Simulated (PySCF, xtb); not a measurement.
One start, two levels: AlH3 (intended: SMILES [AlH3]), every atom displaced at random, sigma 0.10 A.

```xyz
4

Al     0.0249    -0.0257    -0.0628
H      0.8111     1.3583     0.4883
H     -1.6329    -0.0536     0.4711
H      0.7969    -1.2789    -0.8966
```
Charge 0, spin multiplicity 1.

With GFN2-xTB in xtb the first stationary point (minimum) lies 0.338 eV below the start; the intended bonds are there; point group D3h.

Q: What does PBE-D3(BJ)/def2-SVP, restricted, density fitting as run in PySCF 2.14.0 give from the same start?

A: The same connectivity: the first stationary point (minimum) lies 0.229 eV below the start; the intended bonds are there; point group D3h.
Distances (Å): Al1–H2 1.601, Al1–H3 1.601, Al1–H4 1.601; angles (°): H2–Al1–H3 120.0, H2–Al1–H4 120.0, H3–Al1–H4 120.0.  Bonds are judged by distance (1.2 times the sum of covalent radii, 1.32 for bridging hydrogen, 1.5 where pieces are held stiffly; atoms across a flat four-ring of two O, N, S or halogen bridges, and doubly bridged s-block atoms, are not joined).
